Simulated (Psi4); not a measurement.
# C2H5N (aziridine) at M06-L/cc-pVDZ (sweep point 6)

What is the vertical ionisation energy of C2H5N (aziridine) at M06-L/cc-pVDZ (sweep point 6)? 

The results are computed with Psi4 1.11.

4 further runs of the same task are left out: 4 set aside as unsound or not needed.

## 1. The system as given

C2H5N: 8 atoms, total charge 0, spin state singlet. As SMILES, `C1CN1`. Geometry: relaxed at PBE0-D4/def2-TZVP.

Bond lengths: C1–C2 1.474 Å, C1–N3 1.458 Å, C2–N3 1.458 Å, C1–H4 1.085 Å, C1–H5 1.084 Å, C2–H6 1.084 Å, C2–H7 1.085 Å, N3–H8 1.013 Å. Some angles: C1–C2–N3 59.6°, C2–C1–N3 59.6°, C1–N3–C2 60.7°, C1–C2–H6 119.8°, C1–C2–H7 117.8°, N3–C2–H6 114.9°, N3–C2–H7 118.8°, C2–C1–H4 117.8°, C2–C1–H5 119.8°, N3–C1–H4 118.8°.

## 2. A single-point energy at M06-L/cc-pVDZ (sweep point 6)

File calc.inp:

```
memory 1600 mb

molecule {
  0 1
  C     -0.441950     0.372860    -0.526630
  C      0.701820     0.041300     0.342680
  N     -0.646410    -0.379240     0.705850
  H     -0.523890    -0.146250    -1.476300
  H     -0.850360     1.377350    -0.521460
  H      1.130680     0.803020     0.984310
  H      1.406100    -0.705720    -0.009460
  H     -0.775990    -1.363310     0.501020
  symmetry c1
}

set basis cc-pVDZ
set puream true
set scf_type pk
set dft_radial_points 99
set dft_spherical_points 590

energy_value = energy('m06-l')
```

The run is started by

```sh
$ psi4 calc.inp calc.out -n 1
```

calc.out (excerpt; [...] marks lines left out):

```text
[...]
  Running in c1 symmetry.
[...]
  Nuclear repulsion =   76.577779518895539
[...]
  Multiplicity = 1
[...]
  Nalpha       = 12
  Nbeta        = 12
[...]
    Number of basis functions: 67
[...]
   @RKS iter   1:  -133.65272232528372   -5.67928e-02   1.03059e-02 ADIIS/DIIS
[...]
   @RKS iter   8:  -133.91632456934244   -8.11384e-08   6.55883e-07 DIIS
[...]
    Orbital Energies [Eh]
    ---------------------
    Doubly Occupied:
       1A    -14.175113     2A    -10.079753     3A    -10.079573
       4A     -0.922925     5A     -0.621316     6A     -0.574576
       7A     -0.480565     8A     -0.428844     9A     -0.333319
      10A     -0.309718    11A     -0.299486    12A     -0.212581
[...]
  @RKS Final Energy:  -133.91632456934244
   => Energetics <=
    Nuclear Repulsion Energy =             76.5777795188955395
    One-Electron Energy =                -331.0924785388428973
    Two-Electron Energy =                 140.2616037264295130
    DFT Exchange-Correlation Energy =     -19.6632292758245875
    Empirical Dispersion Energy =           0.0000000000000000
    VV10 Nonlocal Energy =                  0.0000000000000000
    Total Energy =                       -133.9163245693424358
[...]
 Multipole Moments:
 ------------------------------------------------------------------------------------
     Multipole            Electronic (a.u.)      Nuclear  (a.u.)        Total (a.u.)
 ------------------------------------------------------------------------------------
 L = 1.  Multiply by 2.5417464519 to convert [e a0] to [Debye]
 Dipole X            :         -0.6895009            0.9675909            0.2780900
 Dipole Y            :         -0.2720974            0.0092730           -0.2628245
 Dipole Z            :          0.8034138           -1.2695430           -0.4661292
 Magnitude           :                                                    0.6030648
[...]
```

Run time: 26 s. Hardware: 1 thread of Intel Xeon at 2.70GHz, shared host; peak memory 1 GiB.

## 3. The doublet cation at the same level

File calc.in:

```
memory 1.6 GB

molecule {
  1 2
  C     -0.441950     0.372860    -0.526630
  C      0.701820     0.041300     0.342680
  N     -0.646410    -0.379240     0.705850
  H     -0.523890    -0.146250    -1.476300
  H     -0.850360     1.377350    -0.521460
  H      1.130680     0.803020     0.984310
  H      1.406100    -0.705720    -0.009460
  H     -0.775990    -1.363310     0.501020
  symmetry c1
}

set {
  reference            uks
  puream               true
  scf_type             pk
  dft_radial_points    99
  dft_spherical_points 590
  maxiter              100
}

result, w = energy("m06-l/cc-pVDZ", return_wfn=True)
print_variables()
```

The run is started by

```sh
$ psi4 calc.in calc.out -n 1
```

calc.out (excerpt; [...] marks lines left out):

```text
[...]
  Running in c1 symmetry.
[...]
  Nuclear repulsion =   76.577779518895539
[...]
  Multiplicity = 2
[...]
  Nalpha       = 12
  Nbeta        = 11
[...]
    Number of basis functions: 67
[...]
   @UKS iter   1:  -133.43448649713127    1.61443e-01   7.19631e-03 DIIS/ADIIS
[...]
   @UKS iter  10:  -133.56198268197676   -5.08177e-09   2.57016e-07 DIIS
[...]
   @S^2 Observed:                7.534711953E-01
[...]
    Orbital Energies [Eh]
    ---------------------
    Alpha Occupied:
       1A    -14.560209     2A    -10.369215     3A    -10.369034
       4A     -1.256345     5A     -0.937431     6A     -0.855515
       7A     -0.779905     8A     -0.730133     9A     -0.630442
      10A     -0.603612    11A     -0.598715    12A     -0.565317
    Alpha Virtual:
      13A     -0.182124    14A     -0.181869    15A     -0.137056
      16A     -0.128011    17A     -0.102254    18A     -0.058727
      19A     -0.031585    20A     -0.004660    21A      0.151447
      22A      0.175890    23A      0.245834    24A      0.250546
      25A      0.266273    26A      0.293150    27A      0.299404
[...]
  @UKS Final Energy:  -133.56198268197676
   => Energetics <=
    Nuclear Repulsion Energy =             76.5777795188955395
    One-Electron Energy =                -323.8627536785076586
    Two-Electron Energy =                 133.0353113471473421
    DFT Exchange-Correlation Energy =     -19.3123198695119882
    Empirical Dispersion Energy =           0.0000000000000000
    VV10 Nonlocal Energy =                  0.0000000000000000
    Total Energy =                       -133.5619826819767582
[...]
 Multipole Moments:
 ------------------------------------------------------------------------------------
     Multipole            Electronic (a.u.)      Nuclear  (a.u.)        Total (a.u.)
 ------------------------------------------------------------------------------------
 L = 1.  Multiply by 2.5417464519 to convert [e a0] to [Debye]
 Dipole X            :         -0.8646392            0.9675909            0.1029518
 Dipole Y            :         -0.3279639            0.0092730           -0.3186910
 Dipole Z            :          1.0125535           -1.2695430           -0.2569895
 Magnitude           :                                                    0.4221452
[...]
```

It took 41 s on 1 thread of Intel Xeon at 2.70GHz, shared host; peak memory 1 GiB.

## 4. Results

At M06-L/cc-pVDZ (sweep point 6):

```
                                          quantity          value
                       singlet C2H5N: total energy  -133.91632 Eh
                      singlet C2H5N: dipole moment         1.53 D
                        singlet C2H5N: HOMO energy       -5.78 eV
                        singlet C2H5N: LUMO energy        1.69 eV
                      singlet C2H5N: HOMO–LUMO gap        7.47 eV
                      doublet cation: total energy  -133.56198 Eh
doublet cation: HOMO energy (highest over α and β)      -15.38 eV
 doublet cation: LUMO energy (lowest over α and β)      -13.27 eV
                              doublet cation: ⟨S²⟩          0.753
vertical ionisation energy (to the doublet cation)       9.642 eV
```

Removing an electron at fixed nuclei costs 9.64 eV (930 kJ/mol). The negative HOMO energy of the first species, 5.78 eV, lies 3.86 eV below that difference.
